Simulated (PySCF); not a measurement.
Gas-phase reaction: 2 (CH₃)₂SiF₂ + 3 C₂H₂ (acetylene) = CH₃SiF₃ + 3 C₃H₄ (cyclic) + SiH₃F

Energies from PySCF, thermal terms from the rigid-rotor harmonic-oscillator model, ideal gas at 1 bar. † marks an energy on the PBE0/def2-TZVP geometry and frequencies; other levels use their own. All species are closed-shell singlets.

PBE0/def2-SVP† gives ΔH°(298 K) = 255 kJ.

### Question
What do r2SCAN/def2-TZVP†, PBE0/def2-TZVP, PBE/def2-SVP give?

### Answer
r2SCAN/def2-TZVP†: 335 kJ; PBE0/def2-TZVP: 296 kJ; PBE/def2-SVP: 250 kJ. For scale, ΔH°(298 K) is 255 kJ at this level, 356 kJ at ωB97M-V/def2-TZVP†, and runs from 96 to 389 kJ over the 19 levels computed.
